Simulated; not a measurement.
Reaction (formal exchange of groups at a C–C bond): `C=CCN` + `CC(F)S` → `C=CC(C)(F)S` + CH₃NH₂

Computed with an electronic-structure code on PBE0-D4/def2-TZVP structures; ΔE is electronic, products minus reactants. CCSD(T)/CBS is the MP2 limit (def2-TZVPP, def2-QZVPP) plus CCSD(T) − MP2 in def2-TZVPP, frozen cores. DFT in def2-TZVPP. B3LYP here is the variant with VWN-RPA as its local correlation; programs differ in this. Each species was taken in one conformer, which may not be the lowest.

```json
{"level": "PBE-D4", "ΔE (kJ/mol)": "-12.5", "difference from CCSD(T)/CBS": "1.1"}
{"level": "r2SCAN-D4", "ΔE (kJ/mol)": "-15.3", "difference from CCSD(T)/CBS": "-1.7"}
{"level": "PBE0-D4", "ΔE (kJ/mol)": "-12.4", "difference from CCSD(T)/CBS": "1.2"}
{"level": "B3LYP-D4", "ΔE (kJ/mol)": "-12.7", "difference from CCSD(T)/CBS": "0.9"}
{"level": "ωB97X-V", "ΔE (kJ/mol)": "-12.4", "difference from CCSD(T)/CBS": "1.2"}
{"level": "ωB97M-V", "ΔE (kJ/mol)": "-13.4", "difference from CCSD(T)/CBS": "0.2"}
{"level": "B2PLYP", "ΔE (kJ/mol)": "-10.3", "difference from CCSD(T)/CBS": "3.3"}
{"level": "PBE", "ΔE (kJ/mol)": "-8.4", "difference from CCSD(T)/CBS": "5.2"}
{"level": "r2SCAN", "ΔE (kJ/mol)": "-14.1", "difference from CCSD(T)/CBS": "-0.5"}
{"level": "PBE0", "ΔE (kJ/mol)": "-8.7", "difference from CCSD(T)/CBS": "4.9"}
{"level": "B3LYP", "ΔE (kJ/mol)": "-6.3", "difference from CCSD(T)/CBS": "7.3"}
{"level": "HF/def2-TZVPP", "ΔE (kJ/mol)": "-3.9", "difference from CCSD(T)/CBS": "9.7"}
{"level": "MP2/def2-TZVPP", "ΔE (kJ/mol)": "-17.0", "difference from CCSD(T)/CBS": "-3.4"}
{"level": "SCS-MP2/def2-TZVPP", "ΔE (kJ/mol)": "-13.9", "difference from CCSD(T)/CBS": "-0.3"}
{"level": "CCSD/def2-TZVPP", "ΔE (kJ/mol)": "-11.4", "difference from CCSD(T)/CBS": "2.2"}
{"level": "CCSD(T)/def2-TZVPP", "ΔE (kJ/mol)": "-13.7", "difference from CCSD(T)/CBS": "-0.1"}
{"level": "HF/def2-QZVPP", "ΔE (kJ/mol)": "-3.3", "difference from CCSD(T)/CBS": "10.3"}
{"level": "MP2/def2-QZVPP", "ΔE (kJ/mol)": "-16.8", "difference from CCSD(T)/CBS": "-3.2"}
{"level": "SCS-MP2/def2-QZVPP", "ΔE (kJ/mol)": "-13.5", "difference from CCSD(T)/CBS": "0.1"}
{"level": "HF/CBS(def2)", "ΔE (kJ/mol)": "-3.2", "difference from CCSD(T)/CBS": "10.4"}
{"level": "MP2/CBS(def2)", "ΔE (kJ/mol)": "-17.0", "difference from CCSD(T)/CBS": "-3.4"}
{"level": "CCSD/CBS(def2)", "ΔE (kJ/mol)": "-11.4", "difference from CCSD(T)/CBS": "2.2"}
{"level": "CCSD(T)/CBS", "ΔE (kJ/mol)": "-13.6", "difference from CCSD(T)/CBS": "0"}
```

Largest T1 diagnostic among the species: 0.011.

In def2-TZVPP, CCSD(T) changes the Hartree–Fock value by −9.8 kJ/mol (the triples alone add −2.2 kJ/mol) and MP2 changes it by −13.1 kJ/mol. The D4 term adds −6.4 kJ/mol with B3LYP and −3.6 kJ/mol with PBE0; it sums over pairs of atoms, weighted by their polarisabilities, and B3LYP, whose exchange is more repulsive, gets the larger term.

CCSD(T)/CBS has its own doubt, a few kJ/mol and more with outer-core shells, so smaller differences from it don't rank the levels.

Wall-clock times of runs on species here (7 to 13 atoms): PBE0-D4/def2-TZVPP single point (4 runs), 1.1 to 7 s each on 2 threads, plus one NVIDIA H100 GPU for one of the runs; r2SCAN-D4/def2-TZVPP single point (4 runs), 2.1 to 10 s each on 2 threads, plus one NVIDIA H100 GPU for one of the runs; wB97X-V/def2-TZVPP single point (4 runs), 2.1 to 14 s each on 2 threads, plus one NVIDIA H100 GPU for one of the runs; B97M-V/def2-TZVPP single point (3 runs), 3.6 to 17 s each on 2 threads; PBE0-D4/def2-TZVP relaxation (4 runs), 4.4 to 48 s each on 2 threads, plus one NVIDIA H100 GPU for one of the runs; PBE0-D4/def2-TZVP vibrational analysis (3 runs), 25 s to 4.3 min each on 2 threads. They ran on AMD EPYC 7R13 or Intel Xeon at 2.5 GHz (where recorded). Some hosts and some GPUs were shared with other jobs. The program was a development build.
